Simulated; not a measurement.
AlH$_{6}$PSi, SMILES `[SiH3][AlH][PH2]`. Total charge 0; spin multiplicity 1.

```xyz
9

Si   -1.5353    0.8584    0.2132
Al    0.1728   -0.9024    0.3023
P     1.9644   -0.8641   -1.1765
H    -1.3035    1.8146   -0.9060
H    -1.5297    1.6462    1.4810
H    -2.9070    0.2949    0.0532
H     0.0338   -2.1468    1.2810
H     2.1811    0.5334   -1.0513
H     2.9235   -1.2343   -0.1969
```

Question: List the harmonic frequencies (cm⁻¹, unscaled) at PBE0-D4/def2-TZVP. (Estimate.)

Answer: the program gave: 34, 91, 143, 335, 343, 400, 415, 452, 529, 565, 678, 859, 933, 939, 1084, 1909, 2191, 2200, 2208, 2407, 2421.

Question: Is this a minimum?

Answer: Yes, all 21 modes are real.

Question: Give the ideal-gas thermochemistry at 298.15 K and 1 bar (rigid rotor, harmonic oscillator; point group C1, symmetry number 1).

Answer: Zero-point energy 126.4 kJ/mol; H(298) − E = 148.4 kJ/mol; entropy 356.4 J/(mol·K), of which translation 165.3, rotation 111.6, vibration 79.5; G(298) − E = 42.1 kJ/mol. Modes under 100 cm⁻¹ are hindered rotations or soft bends, so the harmonic entropy is rough.

Question: And at 400, 500, 600, 800 and 1000 K?

Answer: 
| T (K) | H − E (kJ/mol) | S (J/mol/K) | G − E (kJ/mol) |
| --- | --- | --- | --- |
| 400 | 160.4 | 390.9 | 4.0 |
| 500 | 173.5 | 420.2 | -36.6 |
| 600 | 187.8 | 446.1 | -79.9 |
| 800 | 218.7 | 490.6 | -173.7 |
| 1000 | 252.4 | 528.1 | -275.7 |

Wall times of runs on this molecule (9 atoms): PBE0-D4/def2-TZVP relaxation, 1.9 min; PBE0-D4/def2-TZVP vibrational analysis, 1.9 min. They ran on 2 threads of Arm Neoverse V1. The hosts were shared, so the times are rough. The program was a development build.
